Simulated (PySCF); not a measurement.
Spectrum to structure. Computed with TDDFT PBE0/def2-SVPD, vertical, gas phase, core orbitals frozen in the response (PySCF). Geometries: PBE0-D3(BJ)/def2-SVP, one conformer each.

| state | ν̃ (cm⁻¹) | f | main configurations (H = HOMO, L = LUMO) |
| --- | --- | --- | --- |
| S1 | 35690 | 0.025 | H→L (99%) |
| S2 | 43270 | 0.0053 | H→L+1 (96%) |
| S3 | 50750 | 0.0006 | H→L+2 (91%) |
| S4 | 51140 | 0.014 | H→L+4 (48%), H-1→L (44%) |
| S5 | 51390 | 0.014 | H→L+4 (48%), H-1→L (47%) |
| S6 | 55950 | 0.507 | H→L+3 (95%) |
| S7 | 56320 | 0.0007 | H→L+5 (76%), H→L+6 (14%) |
| S8 | 58300 | 0.0028 | H→L+6 (82%), H→L+5 (15%) |
| S9 | 61480 | 0.0004 | H-2→L (93%) |
| S10 | 62290 | 0.0025 | H→L+7 (62%), H→L+9 (23%) |

Triplets computed (Tamm–Dancoff): 3.38, 4.57, 5.28, 5.88 eV.

Question: Which candidate is it? All have the formula C5H6.
A. `CC=C1C=C1`
B. `C=C1C=C1C`
C. `C=C=C=CC`
D. `C=CC1C=C1`
E. `C=CC1=CC1`

Answer: B. Its S1 lies at 4.43 eV; the nearest of the others has S1 at 4.15 eV. S1 is HOMO→LUMO (99%). Löwdin shares by element: HOMO carbon 88% or more; LUMO carbon 78% or more, hydrogen 8% or more. At the same level the other candidates give, for their lowest levels:
- `C=C=C=CC`: 4.15 eV (f 0.000); 5.26 eV (f 0.479); 5.57 eV (f 0.000); 6.49 eV (f 0.003); 6.99 eV (f 0.190); T1 2.64 eV; HOMO -6.72, LUMO -1.39 eV
- `CC=C1C=C1`: 3.94 eV (f 0.010); 5.57 eV (f 0.001); 5.94 eV (f 0.000); 6.10 eV (f 0.008); 6.23 eV (f 0.000); T1 2.98 eV; HOMO -5.67, LUMO -0.55 eV
- `C=CC1=CC1`: 5.09 eV (f 0.350); 5.65 eV (f 0.001); 6.51 eV (f 0.011); 6.69 eV (f 0.003); 6.85 eV (f 0.019); T1 2.86 eV; HOMO -6.61, LUMO -1.15 eV
- `C=CC1C=C1`: 5.32 eV (f 0.047); 6.06 eV (f 0.034); 6.98 eV (f 0.057); 6.99 eV (f 0.481); 7.02 eV (f 0.000); T1 4.01 eV; HOMO -6.90, LUMO -0.41 eV

Timing: 5 timed runs behind this (TDDFT PBE0/def2-SVPD; inputs of 11 atoms) needed 16 to 50 s of wall time each (median 33 s), on one thread (processor not recorded).
